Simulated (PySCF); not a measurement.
Gas-phase reaction: 2 CH3OCH3 + 3 C3H4 (allene) ⇌ CO2 + 3 C4H8 (1-butene)

Method: PySCF energies plus ideal-gas RRHO corrections (1 bar). The comparison is the NASA 1993 polynomial table, which mixes measured and estimated data. † marks an energy on the PBE0/def2-TZVP geometry and frequencies; other levels use their own. MP2 freezes the core. All species are closed-shell singlets. B3LYP is the form with VWN-RPA correlation. MP2 isn't extrapolated to the basis-set limit.

Levels: a) M06-2X/def2-TZVP†; b) PBE0/def2-TZVP; c) MP2/def2-SVP†; d) B3LYP/def2-TZVP†.

Problem. Order the levels by the distance of their ΔH°(298 K) from the table for this reaction, closest first.

Solution. b (+13 kJ), a (+42 kJ), d (+68 kJ), c (-90 kJ)

The table gives -600 kJ. The order holds for this reaction alone, and for the 1993 entries, some of which have been revised since.
